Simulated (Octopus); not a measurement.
# BH2SCl (SMILES SBCl), step by step, part 3 of 4

Octopus 16.4. The steps go on from the part before.

**4. Energy and forces at PZ81 LDA (scalar, in the pseudopotentials, pseudodojo_pbesol potentials, box margin 4.5 angstrom, extra states 0, grid spacing 0.221 angstrom, mix field default) (run 5)**

Command:

```console
OMP_NUM_THREADS=1 octopus > gs.log
```

Log:

```text
Version                : 16.4
************************** Calculation Mode **************************
Input: [CalculationMode = gs]
Input: [SpinComponents = unpolarized]
******************************* Space ********************************
Octopus will run in 3 dimension(s).
Octopus will treat the system as periodic in 0 dimension(s).
Input: [AllElectronType = no]
Input: [PseudopotentialSet = pseudodojo_pbesol]
Reading Coordinates from Coordinates block
****************************** Species *******************************
  Species 'S'
    type             : pseudopotential
    file format      : UPF2
    valence charge   : 6.0
    atomic number    :  16
    form on file     : kleinman-bylander
    lmax             : 2
    llocal           : -1
    projectors per l : 2
    total projectors : 6
    application form : kleinman-bylander
    orbitals         :  4
    bound orbitals   :  4
  Species 'B'
    type             : pseudopotential
    file format      : UPF2
    valence charge   : 3.0
    atomic number    :   5
    form on file     : kleinman-bylander
    lmax             : 1
    llocal           : -1
    projectors per l : 2
    total projectors : 4
    application form : kleinman-bylander
    orbitals         :  4
    bound orbitals   :  4
  Species 'Cl'
    type             : pseudopotential
    file format      : UPF2
    valence charge   : 7.0
    atomic number    :  17
    form on file     : kleinman-bylander
    lmax             : 2
    llocal           : -1
    projectors per l : 2
    total projectors : 6
    application form : kleinman-bylander
    orbitals         :  4
    bound orbitals   :  4
  Species 'H'
    type             : pseudopotential
    file format      : UPF2
    valence charge   : 1.0
    atomic number    :   1
    form on file     : kleinman-bylander
    lmax             : 1
    llocal           : -1
    projectors per l : 2
    total projectors : 4
    application form : kleinman-bylander
    orbitals         :  1
    bound orbitals   :  1
***************************** Symmetries *****************************
Symmetry elements :
Symmetry group    : C1
Input: [CurvMethod = curv_affine]
Input: [DerivativesStencil = stencil_star]
Input: [SmearingFunction = semiconducting]
Input: [SymmetrizeDensity = no]
******************************* States *******************************
Total electronic charge  =       18.000
Number of states         =        9
States block-size        =        4
************************** Parallelization ***************************
Info: Octopus will run in *serial*
******************************** Grid ********************************
Simulation Box:
  Type = minimum
  Radius  [A] =   4.500
Main mesh:
  Spacing [A] = ( 0.221, 0.221, 0.221)    volume/point [A^3] =      0.01079
  # inner mesh =      66570
  # total mesh =      98398
  Grid Cutoff [eV] =   769.906690    Grid Cutoff [Ry] =    56.587103
Input: [StatesPack = yes]
** Warning:
**   The XCFunctional that you selected does not match the one used
**   to generate the pseudopotentials.
Input: [StatesOrthogonalization = cholesky_serial]
**************************** Theory Level ****************************
Input: [TheoryLevel = kohn_sham]
Exchange-correlation:
  Exchange
    Slater exchange (LDA)
  Correlation
    Perdew & Zunger (Modified) (LDA)
****************************** Hartree *******************************
Input: [DressedOrbitals = no]
The chosen Poisson solver is 'interpolating scaling functions'
Input: [FilterPotentials = filter_TS]
Info: Pseudopotential for S
  Radii for localized parts:
    local part     =  1.2 A
    non-local part =  1.3 A
    orbitals       =  4.6 A
Info: Pseudopotential for B
  Radii for localized parts:
    local part     =  1.1 A
    non-local part =  1.0 A
    orbitals       =  5.7 A
Info: Pseudopotential for Cl
  Radii for localized parts:
    local part     =  1.2 A
    non-local part =  1.4 A
    orbitals       =  4.2 A
Info: Pseudopotential for H
  Radii for localized parts:
    local part     =  1.0 A
    non-local part =  0.8 A
    orbitals       =  4.6 A
Input: [RelativisticCorrection = non_relativistic]
Input: [DFTULevel = dft_u_none]
Input: [MagneticConstrain = 0]
****************** Approximate memory requirements *******************
Mesh
  global  :       0.8 MiB
  local   :       3.0 MiB
  total   :       3.8 MiB
States
  real    :       6.8 MiB (par_kpoints + par_states + par_domains)
  complex :      13.5 MiB (par_kpoints + par_states + par_domains)
Info: Generating external potential
      done.
Input: [InteractionTiming = timing_exact]
Info: Octopus initialization completed.
Info: Starting calculation mode.
Info: Allocating ground state wave-functions
      Block       1 contains       4 states:       1 -       4
      Block       2 contains       4 states:       5 -       8
      Block       3 contains       1 states:       9 -       9
Info: Ground-state allocation done.
**************************** Eigensolver *****************************
Input: [Eigensolver = cg]
Input: [Preconditioner = pre_filter]
Input: [PreconditionerFilterFactor = 0.5000]
Input: [SubspaceDiagonalization = standard]
Input: [MixField = potential] (what to mix during SCF cycles)
Input: [MixingScheme = broyden]
Info: Mixing uses    4 steps and restarts after   20 steps.
Input: [LCAOStart = lcao_states]
Input: [LCAOScaleFactor = 1.000]
Input: [LCAOMaximumOrbitalRadius = 10.58 A]
Info: Double-precision storage for     5 extra orbitals will be allocated.
Info: Unnormalized total charge =     17.998927
Info: Renormalized total charge =     18.000000
Info: Setting up Hamiltonian.
Info: Performing initial LCAO calculation with     14 orbitals.
Info: Getting Hamiltonian matrix elements.
Eigenvalues [eV]
 #st  Spin   Eigenvalue      Occupation
   1   --   -22.636597       2.000000
   2   --   -20.467672       2.000000
   3   --   -14.049665       2.000000
   4   --   -12.384535       2.000000
   5   --   -11.205938       2.000000
   6   --   -10.042930       2.000000
   7   --    -9.940471       2.000000
   8   --    -8.803771       2.000000
   9   --    -8.371916       2.000000
Info: Ground-state restart information will be written to 'restart/gs'.
Info: SCF using real wavefunctions.
Info: Starting SCF iteration.
*********************** SCF CYCLE ITER #    1 ************************
 etot  = -8.99744670E+02 abs_ev   =  7.58E+00 rel_ev   =  3.11E-02
 ediff =        3.31E+01 abs_dens =  2.20E+00 rel_dens =  1.22E-01
Converged eigenvectors: 0
#  State  Eigenvalue [eV]  Occupation    Error
      1      -22.863527    2.000000   ( 2.5E-02)
      2      -20.908703    2.000000   ( 4.0E-02)
      3      -14.774027    2.000000   ( 4.8E-02)
      4      -13.283831    2.000000   ( 7.4E-02)
      5      -11.722149    2.000000   ( 4.8E-02)
      6      -10.334583    2.000000   ( 4.6E-02)
      7      -10.272201    2.000000   ( 3.1E-02)
      8       -9.011606    2.000000   ( 3.7E-02)
      9       -8.521782    2.000000   ( 2.6E-02)
                                                                     ^
*********************** SCF CYCLE ITER #    2 ************************
 etot  = -8.85600391E+02 abs_ev   =  1.28E+01 rel_ev   =  5.55E-02
 ediff =        5.20E-01 abs_dens =  2.19E-01 rel_dens =  1.22E-02
Converged eigenvectors: 0
#  State  Eigenvalue [eV]  Occupation    Error
      1      -22.173176    2.000000   ( 5.3E-03)
      2      -20.122073    2.000000   ( 7.9E-03)
      3      -13.798186    2.000000   ( 1.7E-02)
      4      -12.376868    2.000000   ( 1.3E-02)
      5      -10.977267    2.000000   ( 8.1E-03)
      6       -9.754704    2.000000   ( 8.4E-03)
      7       -9.705368    2.000000   ( 5.4E-03)
      8       -8.392697    2.000000   ( 6.1E-03)
      9       -7.998053    2.000000   ( 3.6E-03)
                                                                     ^
[eigenvalue tables of the cycles between left out]
*********************** SCF CYCLE ITER #    3 ************************
 etot  = -8.45860326E+02 abs_ev   =  2.20E+01 rel_ev   =  1.05E-01
 ediff =        1.46E+00 abs_dens =  7.41E-01 rel_dens =  4.12E-02
*********************** SCF CYCLE ITER #    4 ************************
 etot  = -8.60250008E+02 abs_ev   =  7.79E+00 rel_ev   =  3.60E-02
 ediff =        5.29E-01 abs_dens =  3.18E-01 rel_dens =  1.77E-02
*********************** SCF CYCLE ITER #    5 ************************
 etot  = -8.58132872E+02 abs_ev   =  1.85E+00 rel_ev   =  8.60E-03
 ediff =        7.78E-02 abs_dens =  9.79E-02 rel_dens =  5.44E-03
*********************** SCF CYCLE ITER #    6 ************************
 etot  = -8.57088864E+02 abs_ev   =  5.52E-01 rel_ev   =  2.58E-03
 ediff =        3.84E-02 abs_dens =  2.78E-02 rel_dens =  1.54E-03
*********************** SCF CYCLE ITER #    7 ************************
 etot  = -8.57119368E+02 abs_ev   =  5.74E-03 rel_ev   =  2.68E-05
 ediff =        1.12E-03 abs_dens =  1.82E-02 rel_dens =  1.01E-03
*********************** SCF CYCLE ITER #    8 ************************
 etot  = -8.57018491E+02 abs_ev   =  6.57E-02 rel_ev   =  3.07E-04
 ediff =        3.71E-03 abs_dens =  4.70E-03 rel_dens =  2.61E-04
*********************** SCF CYCLE ITER #    9 ************************
 etot  = -8.57071674E+02 abs_ev   =  3.68E-02 rel_ev   =  1.72E-04
 ediff =        1.95E-03 abs_dens =  3.07E-03 rel_dens =  1.70E-04
*********************** SCF CYCLE ITER #   10 ************************
 etot  = -8.57071626E+02 abs_ev   =  2.09E-03 rel_ev   =  9.75E-06
 ediff =        1.79E-06 abs_dens =  1.50E-03 rel_dens =  8.33E-05
*********************** SCF CYCLE ITER #   11 ************************
 etot  = -8.57066471E+02 abs_ev   =  3.88E-04 rel_ev   =  1.81E-06
 ediff =        1.89E-04 abs_dens =  5.06E-04 rel_dens =  2.81E-05
*********************** SCF CYCLE ITER #   12 ************************
 etot  = -8.57066878E+02 abs_ev   =  1.89E-03 rel_ev   =  8.82E-06
 ediff =        1.50E-05 abs_dens =  3.16E-04 rel_dens =  1.75E-05
*********************** SCF CYCLE ITER #   13 ************************
 etot  = -8.57063973E+02 abs_ev   =  1.64E-03 rel_ev   =  7.66E-06
 ediff =        1.07E-04 abs_dens =  8.35E-05 rel_dens =  4.64E-06
*********************** SCF CYCLE ITER #   14 ************************
 etot  = -8.57063052E+02 abs_ev   =  4.46E-04 rel_ev   =  2.08E-06
 ediff =        3.39E-05 abs_dens =  3.38E-05 rel_dens =  1.88E-06
*********************** SCF CYCLE ITER #   15 ************************
 etot  = -8.57063150E+02 abs_ev   =  4.18E-05 rel_ev   =  1.95E-07
 ediff =        3.59E-06 abs_dens =  1.20E-05 rel_dens =  6.67E-07
Converged eigenvectors: 0
#  State  Eigenvalue [eV]  Occupation    Error
      1      -21.347628    2.000000   ( 1.1E-07)
      2      -19.084158    2.000000   ( 1.2E-06)
      3      -12.724295    2.000000   ( 3.2E-07)
      4      -11.203567    2.000000   ( 2.4E-07)
      5       -9.969627    2.000000   ( 1.5E-07)
      6       -9.024596    2.000000   ( 1.1E-07)
      7       -8.882750    2.000000   ( 1.8E-07)
      8       -7.470768    2.000000   ( 5.5E-07)
      9       -7.272298    2.000000   ( 1.3E-06)
                                                                     ^
*********************** SCF CYCLE ITER #   16 ************************
 etot  = -8.57063008E+02 abs_ev   =  6.77E-05 rel_ev   =  3.17E-07
 ediff =        5.20E-06 abs_dens =  8.91E-06 rel_dens =  4.95E-07
Converged eigenvectors: 1
#  State  Eigenvalue [eV]  Occupation    Error
      1      -21.347617    2.000000   ( 9.2E-08)
      2      -19.084166    2.000000   ( 8.3E-07)
      3      -12.724288    2.000000   ( 2.6E-07)
      4      -11.203563    2.000000   ( 2.4E-07)
      5       -9.969620    2.000000   ( 2.8E-07)
      6       -9.024588    2.000000   ( 1.9E-07)
      7       -8.882749    2.000000   ( 1.6E-07)
      8       -7.470758    2.000000   ( 4.0E-07)
      9       -7.272304    2.000000   ( 7.4E-07)
                                                                     ^
Info: SCF converged in   16 iterations
** Warning:
**   Some of the states are not fully converged!
Info: Number of matrix-vector products:       2142
Octopus emitted 2 warnings.
```

Wall time 14 s (1 thread of Intel Xeon Platinum 8259CL at 2.50GHz (Skylake/Cascade Lake), shared host); peak memory 0.083 GiB.

Runs 6 to 8 aren't shown in full; the table further down has their settings and results.

(Continued in part 4 of 4.)
